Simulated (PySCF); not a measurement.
A run for PySCF: R-HF/3-21G on NaCl, a point of a bond scan (R = 4.726 Å).

```python
from pyscf import gto, scf, dft, mp
from pyscf.data.elements import chemcore

mol = gto.M(
    atom='''
    Na   -0.00000000   -0.00000000   -1.43463971
    Cl    0.00000000    0.00000000    3.29123229
    ''',
    basis='3-21g',
    charge=0, spin=0, verbose=3, max_memory=1800)
mf = scf.RHF(mol)
mf.conv_tol = 1e-8
mf.max_cycle = 100
mf.kernel()
if not mf.converged:
    mf = mf.newton().run(mf.mo_coeff, mf.mo_occ)
```

It printed:

```
converged SCF energy = -618.147895471853
```

Self-consistency was reached.

Cost: very roughly 0.16 core-seconds.
